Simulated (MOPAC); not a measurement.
# One shape, several levels: C3H5NS (SMILES CC1N=C1S)

We compute a comparison of 6 runs (MNDO, PM3, RM1, PM6, PM6-D3H4, PM7) of C3H5NS. 

The results are computed with MOPAC 23.2.5.

6 further runs of the same task are left out: 2 that didn't finish, 4 set aside as unsound or not needed.

**1. The structure to begin with**

C3H5NS has 10 atoms, charge 0, and is taken as a singlet. As SMILES, `CC1N=C1S`. The shape is that of a GFN2-xTB optimisation. This is one conformer, not always the lowest.

Bond lengths: C1–C2 1.507 Å, C2–N3 1.502 Å, C2–C4 1.452 Å, N3–C4 1.265 Å, C4–S5 1.693 Å, C1–H6 1.089 Å, C1–H7 1.088 Å, C1–H8 1.088 Å, C2–H9 1.087 Å, S5–H10 1.338 Å. Some angles: C1–C2–N3 119.4°, C1–C2–C4 121.6°, N3–C2–C4 50.7°, C2–N3–C4 62.6°, C2–C4–N3 66.7°, C2–C4–S5 146.5°, N3–C4–S5 146.7°, C1–C2–H9 115.4°, N3–C2–H9 115.8°, C4–C2–H9 118.4°.

**2. Energy and forces at MNDO (run 1)**

The input, c3h5ns.mop:

```
MNDO 1SCF BONDS DISP GRADIENTS AUX(PRECISION=6) THREADS=1
C3H5NS

C -1.177860 1 -0.878110 1 0.126250 1
C 0.035890 1 -0.175660 1 0.676850 1
N 1.388400 1 -0.472330 1 0.093980 1
C 0.879290 1 0.656490 1 -0.162350 1
S 1.053120 1 2.138650 1 -0.961850 1
H -2.070030 1 -0.279570 1 0.306800 1
H -1.071160 1 -1.039370 1 -0.944660 1
H -1.304280 1 -1.843540 1 0.611890 1
H 0.014820 1 0.021500 1 1.745310 1
H 2.251810 1 1.871950 1 -1.492230 1
```

The run is started by

```console
$ mopac c3h5ns.mop
```

c3h5ns.out:

```text
MOPAC v23.2.5
MNDO CALCULATION RESULTS
[...]
           Empirical Formula: C3 H5 N S  =    10 atoms
      MOLECULAR POINT GROUP   :   C1
[...]
     SCF FIELD WAS ACHIEVED
[...]
                              SUM =         61.24657 KCAL/MOL = FINAL HEAT OF FORMATION
          TOTAL ENERGY            =       -888.26366 EV
          ELECTRONIC ENERGY       =      -2862.45406 EV
          CORE-CORE REPULSION     =       1974.19039 EV
          COSMO AREA              =        123.21 SQUARE ANGSTROMS
          COSMO VOLUME            =        109.93 CUBIC ANGSTROMS
          GRADIENT NORM           =        191.75580          =       60.63851 PER ATOM
          IONIZATION POTENTIAL    =         10.199220 EV
          HOMO LUMO ENERGIES (EV) =        -10.199  0.392
          NO. OF FILLED LEVELS    =         14
          MOLECULAR WEIGHT        =         87.1392         POINT GROUP:  C1
[...]
              NET ATOMIC CHARGES AND DIPOLE CONTRIBUTIONS
  ATOM NO.   TYPE          CHARGE      No. of ELECS.   s-Pop       p-Pop
    1          C           0.052976        3.9470     1.20329     2.74374
    2          C          -0.036843        4.0368     1.20657     2.83028
    3          N          -0.125400        5.1254     1.82558     3.29982
    4          C          -0.209507        4.2095     1.27593     2.93357
    5          S           0.266178        5.7338     1.83558     3.89824
    6          H           0.002996        0.9970     0.99700
    7          H           0.001881        0.9981     0.99812
    8          H           0.008973        0.9910     0.99103
    9          H           0.057411        0.9426     0.94259
   10          H          -0.018664        1.0187     1.01866
 DIPOLE           X         Y         Z       TOTAL
 POINT-CHG.    -0.974     1.911    -0.573     2.220
 HYBRID         0.534    -0.840     0.204     1.016
 SUM           -0.441     1.071    -0.369     1.216
[...]
 * JOB ENDED NORMALLY *
[...]
```

Wall time 0.04 s (1 thread of Arm Neoverse N1, shared host).

**3. Energy and forces at PM3 (run 2)**

The input, job.mop:

```
DISP BONDS GRADIENTS 1SCF PM3 AUX(PRECISION=6) T=10M THREADS=1
C3H5NS gradient

C     -1.177860 +1    -0.878110 +1     0.126250 +1
C      0.035890 +1    -0.175660 +1     0.676850 +1
N      1.388400 +1    -0.472330 +1     0.093980 +1
C      0.879290 +1     0.656490 +1    -0.162350 +1
S      1.053120 +1     2.138650 +1    -0.961850 +1
H     -2.070030 +1    -0.279570 +1     0.306800 +1
H     -1.071160 +1    -1.039370 +1    -0.944660 +1
H     -1.304280 +1    -1.843540 +1     0.611890 +1
H      0.014820 +1     0.021500 +1     1.745310 +1
H      2.251810 +1     1.871950 +1    -1.492230 +1
```

The run is started by

```console
$ mopac job.mop
```

job.out:

```text
MOPAC v23.2.5
PM3 CALCULATION RESULTS
[...]
           Empirical Formula: C3 H5 N S  =    10 atoms
      MOLECULAR POINT GROUP   :   C1
[...]
     SCF FIELD WAS ACHIEVED
[...]
                              SUM =         64.63723 KCAL/MOL = FINAL HEAT OF FORMATION
          TOTAL ENERGY            =       -778.62871 EV
          ELECTRONIC ENERGY       =      -2693.38917 EV
          CORE-CORE REPULSION     =       1914.76046 EV
          COSMO AREA              =        123.21 SQUARE ANGSTROMS
          COSMO VOLUME            =        109.93 CUBIC ANGSTROMS
          GRADIENT NORM           =        120.97220          =       38.25477 PER ATOM
          IONIZATION POTENTIAL    =          9.731808 EV
          HOMO LUMO ENERGIES (EV) =         -9.732 -0.513
          NO. OF FILLED LEVELS    =         14
          MOLECULAR WEIGHT        =         87.1392         POINT GROUP:  C1
[...]
              NET ATOMIC CHARGES AND DIPOLE CONTRIBUTIONS
  ATOM NO.   TYPE          CHARGE      No. of ELECS.   s-Pop       p-Pop
    1          C          -0.100573        4.1006     1.13123     2.96934
    2          C          -0.027033        4.0270     1.17263     2.85441
    3          N          -0.116185        5.1162     1.73819     3.37800
    4          C          -0.248500        4.2485     1.24315     3.00535
    5          S           0.218414        5.7816     1.87544     3.90615
    6          H           0.052445        0.9476     0.94756
    7          H           0.051089        0.9489     0.94891
    8          H           0.056160        0.9438     0.94384
    9          H           0.095487        0.9045     0.90451
   10          H           0.018695        0.9813     0.98130
 DIPOLE           X         Y         Z       TOTAL
 POINT-CHG.    -1.082     1.526    -0.340     1.901
 HYBRID         0.501    -0.619     0.021     0.797
 SUM           -0.581     0.907    -0.319     1.123
[...]
 * JOB ENDED NORMALLY *
[...]
```

Wall time 0.04 s (1 thread of Arm Neoverse N1, shared host).

Runs 3 to 5 aren't shown in full; the table further down has their settings and results.

**4. Energy and gradient at PM7 (run 6)**

The input, job.mop:

```
PM7 1SCF DISP GRADIENTS BONDS AUX(PRECISION=9) THREADS=1
C3H5NS, PM7

C -1.177860 1 -0.878110 1 0.126250 1
C 0.035890 1 -0.175660 1 0.676850 1
N 1.388400 1 -0.472330 1 0.093980 1
C 0.879290 1 0.656490 1 -0.162350 1
S 1.053120 1 2.138650 1 -0.961850 1
H -2.070030 1 -0.279570 1 0.306800 1
H -1.071160 1 -1.039370 1 -0.944660 1
H -1.304280 1 -1.843540 1 0.611890 1
H 0.014820 1 0.021500 1 1.745310 1
H 2.251810 1 1.871950 1 -1.492230 1
```

The run is started by

```console
$ mopac job.mop
```

job.out:

```text
MOPAC v23.2.5
PM7 CALCULATION RESULTS
[...]
           Empirical Formula: C3 H5 N S  =    10 atoms
      MOLECULAR POINT GROUP   :   C1
[...]
     SCF FIELD WAS ACHIEVED
[...]
                              SUM =         66.85981 KCAL/MOL = FINAL HEAT OF FORMATION
          TOTAL ENERGY            =       -796.65412 EV
          ELECTRONIC ENERGY       =      -2745.27625 EV
          CORE-CORE REPULSION     =       1948.62213 EV
          COSMO AREA              =        123.21 SQUARE ANGSTROMS
          COSMO VOLUME            =        109.93 CUBIC ANGSTROMS
          GRADIENT NORM           =         93.15185          =       29.45720 PER ATOM
          IONIZATION POTENTIAL    =          9.494731 EV
          HOMO LUMO ENERGIES (EV) =         -9.495 -1.076
          NO. OF FILLED LEVELS    =         14
          MOLECULAR WEIGHT        =         87.1392         POINT GROUP:  C1
[...]
              NET ATOMIC CHARGES AND DIPOLE CONTRIBUTIONS
  ATOM NO.   TYPE          CHARGE      No. of ELECS.   s-Pop       p-Pop       d-Pop
    1          C          -0.440843        4.4408     1.04954     3.39130
    2          C          -0.069219        4.0692     1.05186     3.01736
    3          N          -0.278526        5.2785     1.83298     3.44555
    4          C          -0.066562        4.0666     1.10364     2.96292
    5          S           0.045769        5.9542     1.87201     3.94628     0.13594
    6          H           0.158143        0.8419     0.84186
    7          H           0.160118        0.8399     0.83988
    8          H           0.166393        0.8336     0.83361
    9          H           0.165061        0.8349     0.83494
   10          H           0.159665        0.8403     0.84033
 DIPOLE           X         Y         Z       TOTAL
 POINT-CHG.    -1.125     1.777    -0.543     2.172
 HYBRID         0.154    -0.324     0.009     0.359
 SUM           -0.971     1.453    -0.534     1.827
[...]
 * JOB ENDED NORMALLY *
[...]
```

Run time: 0.04 s. Hardware: 1 thread of Arm Neoverse N1, shared host.

**5. All runs side by side**

```csv
run,level,heat of formation (kcal/mol),dipole moment (D),HOMO energy (eV),LUMO energy (eV),wall time
1,MNDO,61.25,1.22,-10.20,0.39,0.04 s
2,PM3,64.64,1.12,-9.73,-0.51,0.04 s
3,RM1,75.78,1.64,-9.74,0.38,0.04 s
4,PM6,67.94,1.91,-9.57,-0.42,0.04 s
5,PM6-D3H4,73.00,1.91,-9.57,-0.42,0.04 s
6,PM7,66.86,1.83,-9.49,-1.08,0.04 s
```

**6. Outcome**

```
                                        quantity          value
                             run 6: total energy   -29.27650 Eh
                            run 6: dipole moment         1.83 D
                              run 6: HOMO energy       -9.49 eV
                              run 6: LUMO energy       -1.08 eV
                            run 6: HOMO–LUMO gap        8.42 eV
                        run 6: dispersion energy   -2.00 kJ/mol
run 6: heat of formation at this unrelaxed shape  66.9 kcal/mol
                 run 6: largest force on an atom     2.884 eV/Å
```

**Reading.** The dipole moment (its size) runs from 1.12 D (PM3) to 1.91 D (PM6). The HOMO–LUMO gap runs from 8.42 eV (PM7) to 10.59 eV (MNDO). Force-field and semi-empirical energies have zeros of their own, so their totals don't compare. All runs together took 0.24 s, the longest 0.04 s.
